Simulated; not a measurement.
We consider tetragonal perovskite BaTiO3 (room-temperature form, which distorts further on cooling), described by RPBE (plane waves, PAW).

Settings: plane-wave cutoff 520 eV, 8×8×8 k mesh, Fermi–Dirac smearing 0.01 eV, no spin polarisation, scalar-relativistic PAW data made under PBE.

The cell is scaled about its equilibrium volume:

Shape and atoms are relaxed at each volume.

```json
[
 {"V (Å³/atom)": "13.558", "P (GPa)": "2.44", "direct gap at Γ (eV)": "2.437", "smallest gap on the k mesh (eV)": "1.863", "c (Å)": "4.249"},
 {"V (Å³/atom)": "13.841", "P (GPa)": "0.99", "direct gap at Γ (eV)": "2.482", "smallest gap on the k mesh (eV)": "1.858", "c (Å)": "4.339"},
 {"V (Å³/atom)": "14.123", "P (GPa)": "0.00", "direct gap at Γ (eV)": "2.528", "smallest gap on the k mesh (eV)": "1.862", "c (Å)": "4.443"},
 {"V (Å³/atom)": "14.405", "P (GPa)": "-0.57", "direct gap at Γ (eV)": "2.581", "smallest gap on the k mesh (eV)": "1.877", "c (Å)": "4.562"},
 {"V (Å³/atom)": "14.688", "P (GPa)": "-0.88", "direct gap at Γ (eV)": "2.635", "smallest gap on the k mesh (eV)": "1.897", "c (Å)": "4.693"}
]
```

The fundamental gap (1.86 eV at the equilibrium volume, with added k points) lies elsewhere than Γ–Γ.

Note: the relaxation could not lower the start's symmetry, so the cell can be a saddle point above a distorted one; the bulk modulus comes from volumes at which shape and atoms were relaxed.

Spin–orbit coupling is not included.
